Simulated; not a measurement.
CH4, charge -1, doublet, at the geometry of the source list (a state made from the parent by changing its charge; the spin is typed, not shown lowest) (a gas-phase anion, which may not be bound at this level); BLYP/cc-pVDZ.

Here is a job for the program.
Input:
```yaml
crystal:
  periodic: [false, false, false]
  atoms:
    - {symbol: C, position_ang: [-0.00000000, -0.00000000, 0.00000000]}
    - {symbol: H, position_ang: [-0.70640000, -0.28200000, -0.76870000]}
    - {symbol: H, position_ang: [0.11510000, 1.07520000, 0.00700000]}
    - {symbol: H, position_ang: [-0.36470000, -0.32970000, 0.96310000]}
    - {symbol: H, position_ang: [0.95600000, -0.46350000, -0.20140000]}
basis:
  gaussian:
    orbitals: cc-pVDZ
hamiltonian:
  xc: blyp
total_charge: -1
magnetization: {spin_polarized: true, initial_magnetization: 1}
```

Output, abridged:

```
Functional definition: BLYP
412 factors; their error is unknown
mean field evaluation 1: about -1096.5502 eV, gradient 1.1e1 eV
mean field evaluation 2: about -1095.6681 eV, gradient 1.7e1 eV
mean field evaluation 4: about -1097.2287 eV, gradient 4.0e-2 eV
mean field evaluation 8: about -1097.2171 eV, gradient 7.6e-4 eV
mean field -1097.21712386 eV, -40.3219855813 hartree, gradient 4.2e-5 eV, S^2 0.750522; 0 other end points of the search recorded, 0 dependent functions left out
reference -1097.21733632 eV, -40.3219933891 hartree; 6, 5 occupied and 28, 29 virtual orbitals, 412 factors
Total energy: -1097.21733632 eV, -40.3219933891 hartree
```
